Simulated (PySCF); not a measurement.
# Proton affinity (−ΔH): calculation against experiment

Computed at ωB97X-D3(BJ)/def2-TZVP // PBE0-D3(BJ)/def2-SVP with PySCF (density fitting, grid level 2). Thermal corrections: PBE0-D3(BJ)/def2-SVP frequencies, unscaled, ideal gas at 298.15 K and 1 bar, quasi-RRHO entropy.

| molecule | computed / kJ/mol | measured / kJ/mol | difference |
| --- | --- | --- | --- |
| nitrogen molecule, `N#N` (N2) | 493 | 494 | -1 |
| sulfur dioxide, `O=S=O` (O2S) | 649 | 672 | -23 |
| `C1CP1` (C2H5P) | 832 | 802 | 29 |
| 1-hexene, `C=CCCCC` (C6H12) | 799 | 805 | -6 |
| methyl acetate, `COC(C)=O` (C3H6O2) | 832 | 822 | 11 |
| 2-butanone, `CCC(C)=O` (C4H8O) | 843 | 827 | 15 |
| isoxazole, `c1cnoc1` (C3H3NO) | 861 | 849 | 12 |
| ethyl vinyl ether, `C=COCC` (C4H8O) | 880 | 870 | 10 |
| pyridazine, `c1ccnnc1` (C4H4N2) | 927 | 907 | 20 |
| piperidine, `C1CCNCC1` (C5H11N) | 967 | 954 | 13 |
| N,N-dimethylisopropylamine, `CC(C)N(C)C` (C5H13N) | 980 | 971 | 10 |

Measured values: NIST Chemistry WebBook, evaluated or the median of agreeing entries. Evaluated proton affinities, basicities and acidities carry uncertainties of about 8 kJ/mol, some more. Mean signed difference 8.2 kJ/mol, mean absolute 13.6 kJ/mol, over these rows.

`C1CP1` (C2H5P): the gap is larger than usual, and may come from another state, site, conformer or species, from the functional or basis, or from an outlying measurement.

What do calculation and experiment give for cyanoketene, `N#CC=C=O` (C3HNO)?

Computed 804 kJ/mol, measured 782 kJ/mol.

Differences come from unrounded values, so a last digit can differ from that of the printed terms.

Time and hardware: 12 timed runs behind this (inputs of 2 to 19 atoms) took 6.7 s to 23 min of wall time each (median 5.5 min), on one thread of various AMD EPYC and Arm Neoverse processors. The hosts were shared with other jobs.
